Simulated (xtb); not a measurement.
# GFN0-xTB run of [BN2H6]− (SMILES N[BH2-]N)

Aim: the vertical singlet–triplet gap of [BN2H6]− at GFN0-xTB, from 2 runs. 

The calculation is run with xtb 6.7.1.

4 further runs of the same task are left out: 4 set aside as unsound or not needed.

## (1) The system as given

[BN2H6]−: 9 atoms, total charge -1, spin state singlet. As SMILES, `N[BH2-]N`. Geometry: relaxed at GFN2-xTB. This is one conformer, not always the lowest.

Bond lengths: N1–B2 1.553 Å, B2–N3 1.553 Å, N1–H4 1.018 Å, N1–H5 1.018 Å, B2–H6 1.224 Å, B2–H7 1.290 Å, N3–H8 1.019 Å, N3–H9 1.018 Å. Some angles: N1–B2–N3 109.2°, N1–B2–H6 109.5°, N1–B2–H7 110.3°, N3–B2–H6 109.5°, N3–B2–H7 110.3°, B2–N1–H4 109.0°, B2–N1–H5 108.3°, B2–N3–H8 109.0°, B2–N3–H9 108.3°, H6–B2–H7 108.0°.

## (2) Energy and forces at GFN0-xTB

The input, struc.xyz:

```xyz
9
start
N     -0.99009000     0.62237000    -0.70967000
B      0.34022000     0.32656000     0.03584000
N      0.07113000    -0.69154000     1.17760000
H     -1.33237000    -0.23894000    -1.13186000
H     -0.78857000     1.24384000    -1.48994000
H      0.78289000     1.36465000     0.50965000
H      1.21689000    -0.14378000    -0.78462000
H     -0.25906000    -1.56569000     0.77208000
H      0.95897000    -0.91746000     1.62091000
```

Command:

```
$ xtb struc.xyz --chrg -1 -u 0 --gfn 0 --grad --json | tee run.log
```

Log:

```text
* xtb version 6.7.1
[...]
          :  # basis functions                  24          :
[...]
          :  # electrons                        20          :
[...]
 Zeroth order Hamiltonian       ...        0 min,  0.000 sec (  9.342%)
[...]
         ::                     SUMMARY                     ::
         :::::::::::::::::::::::::::::::::::::::::::::::::::::
         :: total energy             -12.014811590250 Eh    ::
         :: gradient norm              0.023818141028 Eh/a0 ::
         :: HOMO-LUMO gap              6.993673111804 eV    ::
         ::.................................................::
         :: H0 energy                -10.869259207644 Eh    ::
         :: repulsion energy           0.109529245255 Eh    ::
         :: electrostat energy        -1.227628053332 Eh    ::
         :: -> Gsolv                   0.000000000000 Eh    ::
         ::    -> Gsasa                0.000000000000 Eh    ::
         ::    -> Gshift               0.000000000000 Eh    ::
         :: dispersion energy         -0.001763294845 Eh    ::
         :: short-range corr.         -0.025690279684 Eh    ::
         :: add. restraining           0.000000000000 Eh    ::
         :: total charge              -1.000000000000 e     ::
         :::::::::::::::::::::::::::::::::::::::::::::::::::::
[...]
        10        2.0000           -0.4332623             -11.7897 (HOMO)
        11                         -0.1762495              -4.7960 (LUMO)
[...]
     #   Z          covCN         q      C6AA      α(0)
     1   7 N        2.551    -1.023    51.919    10.786
     2   5 B        3.421     0.091    33.882     9.469
     3   7 N        2.551    -1.023    51.910    10.785
     4   1 H        0.860     0.265     0.829     1.426
     5   1 H        0.860     0.222     1.003     1.569
     6   1 H        0.912     0.023     2.697     2.569
     7   1 H        0.846    -0.039     3.867     3.082
     8   1 H        0.860     0.264     0.830     1.427
     9   1 H        0.860     0.222     1.003     1.568
[...]
     #   Z sym  total        # sym  WBO       # sym  WBO       # sym  WBO
 ---------------------------------------------------------------------------
     1   7 N    2.755 --     4 H    0.976     5 H    0.975     2 B    0.786
     2   5 B    3.288 --     6 H    0.874     7 H    0.839     3 N    0.786
                             1 N    0.786
     3   7 N    2.755 --     8 H    0.976     9 H    0.975     2 B    0.786
     4   1 H    0.980 --     1 N    0.976
     5   1 H    0.979 --     1 N    0.975
     6   1 H    0.883 --     2 B    0.874
     7   1 H    0.848 --     2 B    0.839
     8   1 H    0.980 --     3 N    0.976
     9   1 H    0.979 --     3 N    0.975
 ---------------------------------------------------------------------------
[...]
          | TOTAL ENERGY              -12.014811590250 Eh   |
          | GRADIENT NORM               0.023818141028 Eh/α |
          | HOMO-LUMO GAP               6.993673111804 eV   |
           -------------------------------------------------
[...]
```

Standard error:

```text
normal termination of xtb
```

Run time: 0.021 s. Hardware: 1 thread of Intel Xeon 6975P-C (Granite Rapids), shared host.

## (3) The triplet at the same level

The input, .CHRG:

```
-1
```

The input, .UHF:

```
2
```

The input, in.coord:

```
$coord angs
    -0.9900900     0.6223700    -0.7096700  N
     0.3402200     0.3265600     0.0358400  B
     0.0711300    -0.6915400     1.1776000  N
    -1.3323700    -0.2389400    -1.1318600  H
    -0.7885700     1.2438400    -1.4899400  H
     0.7828900     1.3646500     0.5096500  H
     1.2168900    -0.1437800    -0.7846200  H
    -0.2590600    -1.5656900     0.7720800  H
     0.9589700    -0.9174600     1.6209100  H
$end
```

Command:

```
$ xtb --grad --gfn 0 --parallel 1 -- in.coord > run.log
```

Log:

```text
* xtb version 6.7.1
[...]
          :  # basis functions                  24          :
[...]
          :  # electrons                        20          :
[...]
 Zeroth order Hamiltonian       ...        0 min,  0.000 sec ( 11.167%)
[...]
         ::                     SUMMARY                     ::
         :::::::::::::::::::::::::::::::::::::::::::::::::::::
         :: total energy             -11.759071810295 Eh    ::
         :: gradient norm              0.078519382262 Eh/a0 ::
         :: HOMO-LUMO gap              0.002427086194 eV    ::
         ::.................................................::
         :: H0 energy                -10.613519427689 Eh    ::
         :: repulsion energy           0.109529245255 Eh    ::
         :: electrostat energy        -1.227628053332 Eh    ::
         :: -> Gsolv                   0.000000000000 Eh    ::
         ::    -> Gsasa                0.000000000000 Eh    ::
         ::    -> Gshift               0.000000000000 Eh    ::
         :: dispersion energy         -0.001763294845 Eh    ::
         :: short-range corr.         -0.025690279684 Eh    ::
         :: add. restraining           0.000000000000 Eh    ::
         :: total charge              -1.000000000000 e     ::
         :::::::::::::::::::::::::::::::::::::::::::::::::::::
[...]
        11        0.5117           -0.1762495              -4.7960 (HOMO)
        12        0.4883           -0.1761603              -4.7936 (LUMO)
[...]
     #   Z          covCN         q      C6AA      α(0)
     1   7 N        2.551    -1.023    51.919    10.786
     2   5 B        3.421     0.091    33.882     9.469
     3   7 N        2.551    -1.023    51.910    10.785
     4   1 H        0.860     0.265     0.829     1.426
     5   1 H        0.860     0.222     1.003     1.569
     6   1 H        0.912     0.023     2.697     2.569
     7   1 H        0.846    -0.039     3.867     3.082
     8   1 H        0.860     0.264     0.830     1.427
     9   1 H        0.860     0.222     1.003     1.568
[...]
     #   Z sym  total        # sym  WBO       # sym  WBO       # sym  WBO
 ---------------------------------------------------------------------------
     1   7 N    3.032 --     5 H    0.929     4 H    0.925     2 B    0.840
                             3 N    0.200     7 H    0.105
     2   5 B    3.218 --     3 N    0.840     1 N    0.840     6 H    0.831
                             7 H    0.679
     3   7 N    3.033 --     9 H    0.929     8 H    0.925     2 B    0.840
                             1 N    0.200     7 H    0.105
     4   1 H    1.054 --     1 N    0.925
     5   1 H    1.051 --     1 N    0.929
     6   1 H    0.925 --     2 B    0.831
     7   1 H    0.911 --     2 B    0.679     1 N    0.105     3 N    0.105
     8   1 H    1.054 --     3 N    0.925
     9   1 H    1.051 --     3 N    0.929
 ---------------------------------------------------------------------------
[...]
          | TOTAL ENERGY              -11.759071810295 Eh   |
          | GRADIENT NORM               0.078519382262 Eh/α |
          | HOMO-LUMO GAP               0.002427086194 eV   |
           -------------------------------------------------
[...]
```

Standard error:

```text
normal termination of xtb
```

It took 0.025 s on 1 thread of Intel Xeon 6975P-C (Granite Rapids), shared host.

## (4) Summary of results

Level: GFN0-xTB.

| quantity | value |
| --- | --- |
| singlet: total energy | -12.01481 Eh |
| singlet: HOMO energy | -11.79 eV |
| singlet: LUMO energy | -4.80 eV |
| singlet: HOMO–LUMO gap | 6.99 eV |
| singlet: dispersion energy | -4.63 kJ/mol |
| singlet: largest force on an atom | 0.701 eV/Å |
| singlet: mean polarisability (D4 model) | 42.7 bohr³ |
| triplet: total energy | -11.75907 Eh |
| triplet: HOMO energy (partly filled) | -4.80 eV |
| triplet: LUMO energy | -4.79 eV |
| triplet: dispersion energy | -4.63 kJ/mol |
| triplet: largest force on an atom | 2.109 eV/Å |
| triplet: mean polarisability (D4 model) | 42.7 bohr³ |
| vertical energy of the triplet above the singlet | 6.959 eV |

In words: The method runs without spin polarisation, so open shells lack the exchange term that lowers high spin: such gaps come out too high and can have the wrong sign. The largest force (singlet) is 0.70 eV/Å: the shape isn't a stationary point for this species at this level. At this shape the triplet lies 6.96 eV (160 kcal/mol) above the singlet. For an anion a state so high probably lies above electron detachment.
